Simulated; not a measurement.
in.yaml

```yaml
crystal:
  periodic: [false, false, false]
  atoms:
    - {symbol: B, position_ang: [0.000000, 0.000000, 0.000000]}
    - {symbol: H, position_ang: [0.000000, 0.000000, 1.262771]}
basis:
  gaussian: {orbitals: 6-31G}
total_charge: -1
magnetization: {spin_polarized: false, initial_magnetization: 1}
correlation: {method: ccsdt_q, electrons: all}
scf: {omitted_lower_state_checks: [cluster_reference]}
```

```sh
$ dft run in.yaml --threads 1 --pin off --events-out ev --progress --plain --max-ram 2393MiB
```

Log:

```
these checks for a lower state are left out or cut short: cluster_reference
237 factors; integrals over basis functions are off by at most 1.2e-7 eV
mean field evaluation 1: about -681.1460 eV, gradient 8.4e0 eV
mean field evaluation 2: about -681.1468 eV, gradient 8.4e0 eV
mean field evaluation 4: about -681.6747 eV, gradient 6.4e-1 eV
mean field evaluation 8: about -681.6777 eV, gradient 1.6e-4 eV
mean field evaluation 16: about -681.6777 eV, gradient 1.2e-6 eV
mean field -681.67774709 eV, -25.0511951478 hartree, gradient 2.5e-6 eV, S^2 0.750000; 2 other end points of the search recorded, 0 dependent functions left out
reference -681.67774709 eV, -25.0511951478 hartree; 4, 3 occupied and 7, 8 virtual orbitals, 237 factors
second order -1.04709090 eV of doubles, -0.01527620 eV of singles
cycle   1  -1.35587507 eV  change   -2.9e-1 eV  update   5.6e-2
cycle   2  -1.56048448 eV  change   -2.0e-1 eV  update   2.9e-2
cycle   3  -1.57784794 eV  change   -1.7e-2 eV  update   8.7e-3
cycle   4  -1.57901204 eV  change   -1.2e-3 eV  update   2.8e-3
cycle   5  -1.57765187 eV  change    1.4e-3 eV  update   1.0e-3
cycle   6  -1.57859076 eV  change   -9.4e-4 eV  update   3.8e-4
cycle   7  -1.57845883 eV  change    1.3e-4 eV  update   9.2e-5
cycle   8  -1.57843014 eV  change    2.9e-5 eV  update   3.3e-5
cycle   9  -1.57845027 eV  change   -2.0e-5 eV  update   1.6e-5
cycle  10  -1.57844322 eV  change    7.1e-6 eV  update   6.3e-6
cycle  11  -1.57844333 eV  change   -1.1e-7 eV  update   2.4e-6
cycle  12  -1.57844396 eV  change   -6.3e-7 eV  update   8.4e-7
perturbative correction -0.00066176 eV, -0.0000243193 hartree
Total energy: -683.25685281 eV, -25.1092262125 hartree
Checks for a lower state left out: cluster_reference
```

Ran on 1 thread of Arm Neoverse V2, shared host: 1.2 s wall, 0.08 GiB peak host memory.
